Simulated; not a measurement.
**Worked sum: cohesive energy of Ni (fcc, Fm-3m) (energy to part it into free atoms)**

Subject: the cohesive energy of Ni (fcc, Fm-3m) (energy to part it into free atoms). Reaction: Ni (fcc) → Ni (atom). The value is per atom of the solid.

Ni (fcc, Fm-3m), 1 atom in the cell; spin state with PBE: net moment 0.6 μB a cell.

An isolated Ni atom (triplet) in a box of 11 × 11 × 12 Å.

The program with PAW potentials; structures come from PBE relaxations, nuclei static, no net charge. The program runs with its PAW set soft_1. Other levels take these structures. The lattices are those relaxed with PBE, so at other levels the solids can be strained, which adds to the spread. A dispersion term (D3(BJ), or D4 for r2SCAN) was computed beside these levels and is taken off wherever the name lacks it. Space groups of crystals are read within 0.01 Å. No search over spin orders was made beyond those shown.

Total energies of the cells in eV, at zero smearing width. They compare only within one column; the weights balance every element.

```tsv
cell	atoms	weight	r2SCAN	PBEsol
Ni (fcc)	1	−1	-5845.28238	-5804.96268
Ni (atom)	1	+1	-5840.65501	-5799.51464
```

r2SCAN: − (-5845.28238) + (-5840.65501) = 4.627 eV; dividing by the one atom gives 4.63 eV/atom.

PBEsol: − (-5804.96268) + (-5799.51464) = 5.448 eV; dividing by the one atom gives 5.45 eV/atom.
